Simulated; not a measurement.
Results of r²SCAN0 (PAW) for GaS (P6₃/mmc, No. 194).

Run with plane-wave cutoff 520 eV, 9×9×2 k mesh (along the axes of the cell as run), Fermi–Dirac smearing 0.01 eV, scalar-relativistic PAW data made under PBE.

Cell (measured lattice):

```
GaS
1.0
    3.58500     0.00000     0.00000
   -1.79250     3.10470     0.00000
    0.00000     0.00000    15.50000
Ga S
4 4
Direct
  0.33333   0.66667   0.17000
  0.66667   0.33333   0.67000
  0.33333   0.66667   0.33000
  0.66667   0.33333   0.83000
  0.33333   0.66667   0.60000
  0.66667   0.33333   0.10000
  0.33333   0.66667   0.90000
  0.66667   0.33333   0.40000
```

What does this level give for the band gap and smallest direct gap on the k points sampled?


- band gap: 3.14 eV (indirect)
- smallest direct gap on the k points sampled: 3.60 eV

Note: cell and atoms aren't relaxed at this level (largest force component 0.42 eV/Å, pressure -1.2 GPa).

Spin–orbit coupling is not included.

The computed numbers hold no vibrational or temperature effects.

The result took very roughly 9 core-minutes.
